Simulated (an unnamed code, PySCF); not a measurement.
Stretching the N1–H2 bond and 2 like it together in NH3 (SMILES N) (multiplicity 1 held, fragments rigid). Energies count from the point at 1.014 Å.
Geometry at that point (charge 0, multiplicity 1):
```xyz
4

N      0.000    -0.001     0.112
H     -0.586    -0.737    -0.265
H     -0.349     0.878    -0.252
H      0.932    -0.134    -0.265
```

Unrestricted levels (U-) break spin symmetry where that is lower. Active spaces are followed from a long bond inwards. Levels need not reach the same state.

Correlated levels freeze the cores. Rows in 3-21G, 6-31G* carry no dispersion term and start afresh at each structure (6-31G* with six Cartesian d functions). MP2/6-31G* freezes PySCF's default core.

The values were computed with the unnamed code; PySCF for 3-21G rows, 6-31G* rows. Values without a source in brackets are computed.

Other levels give for the energy at R = 3.243 Å: U-PBE/cc-pVTZ 1248.3; U-B3LYP/cc-pVTZ 1243.9; U-wB97X-V/cc-pVTZ 1238.9; FIC-MRCISD+Q on CASSCF(6,6)/cc-pVTZ 1200.1 kJ/mol.

**Question.** What do these common cheap choices give for the same quantity: R-HF/3-21G, R-HF/6-31G*, U-HF/6-31G*, R-B3LYP/6-31G*, U-B3LYP/6-31G*, R-MP2/6-31G*?

**Answer.** R-HF/3-21G 2590.3; R-HF/6-31G* 2574.2; U-HF/6-31G* 797.1; R-B3LYP/6-31G* 1885.5; U-B3LYP/6-31G* 1207.3; R-MP2/6-31G* 957.3 kJ/mol. They span 797.1 to 2590.3 kJ/mol.

Doubts at one or more of the structures used: a restricted determinant that unrestricted orbitals would lower (R-HF/3-21G, R-HF/6-31G*, R-B3LYP/6-31G*, R-MP2/6-31G*); a spin-contaminated determinant (U-HF/6-31G*, U-B3LYP/6-31G*, U-PBE/cc-pVTZ, U-B3LYP/cc-pVTZ, U-wB97X-V/cc-pVTZ).
